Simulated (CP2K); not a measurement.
**CH3BCl (SMILES C[B]Cl): UBLYP-D3(BJ)/DZVP-MOLOPT-SR-GTH (core potential)**

Aim: the vertical ionisation energy of CH3BCl at UBLYP-D3(BJ)/DZVP-MOLOPT-SR-GTH (core potential), from 2 runs. 

The calculation is run with CP2K 2026.2.

### 1 The structure to begin with

The species is CH3BCl (6 atoms), meant as a doublet with charge 0. SMILES: `C[B]Cl`. Geometry: relaxed at PBE0-D4/def2-TZVP.

Bond lengths: C1–B2 1.544 Å, B2–Cl3 1.727 Å, C1–H4 1.099 Å, C1–H5 1.095 Å, C1–H6 1.091 Å. Angles: C1–B2–Cl3 126.1°, B2–C1–H4 106.5°, B2–C1–H5 113.2°, B2–C1–H6 113.0°, H4–C1–H5 107.2°, H4–C1–H6 106.6°, H5–C1–H6 109.9°.

### 2 A single-point energy at UBLYP-D3(BJ)/DZVP-MOLOPT-SR-GTH (core potential)

Contents of mol.inp:

```
&FORCE_EVAL
  METHOD Quickstep
  &DFT
    BASIS_SET_FILE_NAME BASIS_MOLOPT
    POTENTIAL_FILE_NAME GTH_POTENTIALS
    MULTIPLICITY 2
    SPIN_POLARIZED T
    ! Quickstep
    &QS
      METHOD GPW
      EPS_DEFAULT 1.0E-10
    &END QS
    &MGRID
      CUTOFF 400
      REL_CUTOFF 50
      NGRIDS 4
    &END MGRID
    ! no periodic images
    &POISSON
      PERIODIC NONE
      POISSON_SOLVER MULTIPOLE
    &END POISSON
    &SCF
      SCF_GUESS ATOMIC
      EPS_SCF 1.0E-05
      MAX_SCF 40
      &OT
        MINIMIZER DIIS
        PRECONDITIONER FULL_ALL
      &END OT
      &OUTER_SCF
        EPS_SCF 1.0E-05
        MAX_SCF 2
      &END OUTER_SCF
    &END SCF
    &XC
      &XC_FUNCTIONAL BLYP
      &END XC_FUNCTIONAL
      &VDW_POTENTIAL
        POTENTIAL_TYPE PAIR_POTENTIAL
        &PAIR_POTENTIAL
          TYPE DFTD3(BJ)
          PARAMETER_FILE_NAME dftd3.dat
          REFERENCE_FUNCTIONAL BLYP
          R_CUTOFF 15
        &END PAIR_POTENTIAL
      &END VDW_POTENTIAL
    &END XC
    ! extra output
    &PRINT
      &MOMENTS
        PERIODIC F
        REFERENCE COM
        MAX_MOMENT 1
      &END MOMENTS
      &MO_CUBES
        NLUMO 2
        NHOMO -1
        WRITE_CUBE F
      &END MO_CUBES
      &HIRSHFELD OFF
      &END HIRSHFELD
    &END PRINT
  &END DFT
  &SUBSYS
    ! box in angstrom
    &CELL
      ABC 9.5 9.4 9.6
      PERIODIC NONE
    &END CELL
    &COORD
      UNIT bohr
      C     -0.5478316     0.6145389    -0.5903504
      B      0.3690635    -2.0021648     0.3169071
      Cl     2.7737400    -2.5619017     2.4524866
      H     -2.0286210     1.2126373     0.7383160
      H      0.9339027     2.0575338    -0.5474537
      H     -1.4210740     0.5582251    -2.4573999
    &END COORD
    &TOPOLOGY
      &CENTER_COORDINATES
      &END CENTER_COORDINATES
    &END TOPOLOGY
    &KIND C
      BASIS_SET DZVP-MOLOPT-SR-GTH-q4
      POTENTIAL GTH-BLYP-q4
    &END KIND
    &KIND B
      BASIS_SET DZVP-MOLOPT-SR-GTH-q3
      POTENTIAL GTH-BLYP-q3
    &END KIND
    &KIND Cl
      BASIS_SET DZVP-MOLOPT-SR-GTH-q7
      POTENTIAL GTH-BLYP-q7
    &END KIND
    &KIND H
      BASIS_SET DZVP-MOLOPT-SR-GTH-q1
      POTENTIAL GTH-BLYP-q1
    &END KIND
  &END SUBSYS
&END FORCE_EVAL

&GLOBAL
  PROJECT_NAME mol
  RUN_TYPE ENERGY
  PRINT_LEVEL MEDIUM
&END GLOBAL
```

Launch:

```
$ OMP_NUM_THREADS=1 cp2k.psmp -i mol.inp > mol.out 2>&1
```

The program printed:

```text
CP2K| version string:                                       CP2K version 2026.2
[...]
 GLOBAL| Method name                                                        CP2K
[...]
 GLOBAL| Run type                                                         ENERGY
[...]
 DFT| Spin unrestricted (spin-polarized) Kohn-Sham calculation               UKS
 DFT| Multiplicity                                                             2
[...]
 DFT| Charge                                                                   0
[...]
 FUNCTIONAL| BECKE88:
 FUNCTIONAL| LYP:
[...]
 QS| Method:                                                                 GPW
[...]
 QS| Density cutoff [a.u.]:                                                200.0
[...]
 QS| Relative density cutoff [a.u.]:                                        25.0
[...]
                             - Atoms:                                          6
[...]
                             - Spherical basis functions:                     54
[...]
 Number of electrons:                                                          9
[...]
     1 OT DIIS     0.15E+00    1.6     0.14800540       -22.7580728745 -2.28E+01
[...]
    28 OT DIIS     0.15E+00    1.6     0.00000790       -25.1584461135 -4.50E-08
  *** SCF run converged in    28 steps ***
[...]
  Overlap energy of the core charge distribution:               0.00000131036134
  Self energy of the core charge distribution:                -57.28302592621114
  Core Hamiltonian energy:                                     15.45406609693134
  Hartree energy:                                              23.36461635713364
  Exchange-correlation energy:                                 -6.68618247450610
  Dispersion energy:                                           -0.00792147724773
  Total energy:                                               -25.15844611353865
[...]
                     Mulliken Population Analysis
 #  Atom  Element  Kind  Atomic population (alpha,beta) Net charge  Spin moment
       1     C        1         2.158172     2.127192    -0.285364     0.030980
       2     B        2         1.868663     0.981824     0.149514     0.886839
       3     Cl       3         3.567972     3.505035    -0.073007     0.062936
       4     H        4         0.461173     0.464895     0.073932    -0.003722
       5     H        4         0.475092     0.455133     0.069775     0.019959
       6     H        4         0.468929     0.465921     0.065150     0.003008
 # Total charge and spin        9.000000     8.000000     0.000000     1.000000
[...]
  Dipole moment [Debye]
    X= -0.4090456E+00 Y=  0.1141509E+01 Z= -0.3320629E+00  Total=      1.2572300
[...]
 HOMO - LUMO gap [eV] :    6.045512
 ENERGY| Total FORCE_EVAL ( QS ) energy [hartree]            -25.158446113538652
[...]
```

Wall time 49 s (1 thread of Arm Neoverse V1, shared host); peak memory 0.96 GiB.

### 3 The singlet cation, same level

Contents of qs.inp:

```
&FORCE_EVAL
  METHOD QS
  &DFT
    BASIS_SET_FILE_NAME BASIS_MOLOPT
    POTENTIAL_FILE_NAME GTH_POTENTIALS
    CHARGE 1
    MULTIPLICITY 1
    &QS
      METHOD GPW
      EPS_DEFAULT 1.0E-10
    &END
    ! plane-wave cutoff in Ry
    &MGRID
      CUTOFF 400
      REL_CUTOFF 50
      NGRIDS 4
    &END
    &POISSON
      PERIODIC NONE
      POISSON_SOLVER MULTIPOLE
    &END
    &SCF
      SCF_GUESS ATOMIC
      EPS_SCF 1.0E-06
      MAX_SCF 100
      ADDED_MOS 3
      &DIAGONALIZATION
        ALGORITHM STANDARD
      &END
      &MIXING
        METHOD BROYDEN_MIXING
        ALPHA 0.3
        NBUFFER 8
      &END
    &END
    &XC
      &XC_FUNCTIONAL BLYP
      &END
      &VDW_POTENTIAL
        POTENTIAL_TYPE PAIR_POTENTIAL
        &PAIR_POTENTIAL
          TYPE DFTD3(BJ)
          PARAMETER_FILE_NAME dftd3.dat
          REFERENCE_FUNCTIONAL BLYP
          R_CUTOFF 15
        &END
      &END
    &END
    ! extra output
    &PRINT
      &MOMENTS
        PERIODIC F
        REFERENCE COM
        MAX_MOMENT 1
      &END
      &MO ON
        ENERGIES T
        OCCUPATION_NUMBERS T
        NDIGITS 6
        &EACH
          QS_SCF 0
        &END
        ADD_LAST NUMERIC
      &END
      &HIRSHFELD OFF
      &END
    &END
  &END
  &SUBSYS
    ! vacuum box
    &CELL
      ABC [angstrom] 9.5 9.4 9.6
      PERIODIC NONE
    &END
    &COORD
      UNIT bohr
      C     -0.5478316     0.6145389    -0.5903504
      B      0.3690635    -2.0021648     0.3169071
      Cl     2.7737400    -2.5619017     2.4524866
      H     -2.0286210     1.2126373     0.7383160
      H      0.9339027     2.0575338    -0.5474537
      H     -1.4210740     0.5582251    -2.4573999
    &END
    &TOPOLOGY
      &CENTER_COORDINATES
      &END
    &END
    &KIND C
      BASIS_SET DZVP-MOLOPT-SR-GTH-q4
      POTENTIAL GTH-BLYP-q4
    &END
    &KIND B
      BASIS_SET DZVP-MOLOPT-SR-GTH-q3
      POTENTIAL GTH-BLYP-q3
    &END
    &KIND Cl
      BASIS_SET DZVP-MOLOPT-SR-GTH-q7
      POTENTIAL GTH-BLYP-q7
    &END
    &KIND H
      BASIS_SET DZVP-MOLOPT-SR-GTH-q1
      POTENTIAL GTH-BLYP-q1
    &END
  &END
&END

&GLOBAL
  PROJECT qs
  RUN_TYPE ENERGY
  PRINT_LEVEL MEDIUM
&END
```

Launch:

```
$ OMP_NUM_THREADS=1 cp2k.psmp -i qs.inp > qs.out 2>&1
```

The program printed:

```text
CP2K| version string:                                       CP2K version 2026.2
[...]
 GLOBAL| Method name                                                        CP2K
[...]
 GLOBAL| Run type                                                         ENERGY
[...]
 DFT| Spin restricted Kohn-Sham (RKS) calculation                            RKS
 DFT| Multiplicity                                                             1
[...]
 DFT| Charge                                                                   1
[...]
 FUNCTIONAL| BECKE88:
 FUNCTIONAL| LYP:
[...]
 QS| Method:                                                                 GPW
[...]
 QS| Density cutoff [a.u.]:                                                200.0
[...]
 QS| Relative density cutoff [a.u.]:                                        25.0
[...]
                             - Atoms:                                          6
[...]
                             - Spherical basis functions:                     54
[...]
 Number of electrons:                                                         16
[...]
     1 NoMix/Diag. 0.30E+00    0.8     1.23667913       -24.0960981765 -2.41E+01
[...]
    19 Broy./Diag. 0.30E+00    1.1     0.00000034       -24.8717170625 -2.37E-06
  *** SCF run converged in    19 steps ***
[...]
  Overlap energy of the core charge distribution:               0.00000131036134
  Self energy of the core charge distribution:                -57.28302592621114
  Core Hamiltonian energy:                                     14.91301841524862
  Hartree energy:                                              23.84053409830032
  Exchange-correlation energy:                                 -6.33432348290190
  Dispersion energy:                                           -0.00792147724773
  Total energy:                                               -24.87171706245049
[...]
                     Mulliken Population Analysis
 #  Atom  Element  Kind  Atomic population                           Net charge
       1     C        1          4.178015                             -0.178015
       2     B        2          2.435164                              0.564836
       3     Cl       3          6.728578                              0.271422
       4     H        4          0.881481                              0.118519
       5     H        4          0.881418                              0.118582
       6     H        4          0.895344                              0.104656
 # Total charge                             16.000000                  1.000000
[...]
  Dipole moment [Debye]
    X= -0.2339369E+01 Y=  0.8229591E+00 Z= -0.1937752E+01  Total=      3.1471881
 ENERGY| Total FORCE_EVAL ( QS ) energy [hartree]            -24.871717062450490
[...]
```

Wall time 21 s (1 thread of Arm Neoverse V1, shared host); peak memory 1.3 GiB.

### 4 What came out

At UBLYP-D3(BJ)/DZVP-MOLOPT-SR-GTH (core potential):

| quantity | value |
| --- | --- |
| doublet CH3BCl: total energy | -25.15845 Eh |
| doublet CH3BCl: dipole moment | 1.26 D |
| doublet CH3BCl: HOMO energy (highest over α and β) | -4.13 eV |
| doublet CH3BCl: LUMO energy (lowest over α and β) | -1.87 eV |
| doublet CH3BCl: dispersion energy | -20.80 kJ/mol |
| doublet CH3BCl: ⟨S²⟩ | 0.752 |
| singlet cation: total energy | -24.87172 Eh |
| singlet cation: HOMO energy | -14.92 eV |
| singlet cation: LUMO energy | -11.06 eV |
| singlet cation: HOMO–LUMO gap | 3.86 eV |
| singlet cation: dispersion energy | -20.80 kJ/mol |
| vertical ionisation energy (to the singlet cation) | 7.802 eV |

**Reading.** The vertical ionisation energy comes to 7.80 eV (180 kcal/mol). Only the singlet of the ionised species was computed; a triplet could lie lower.
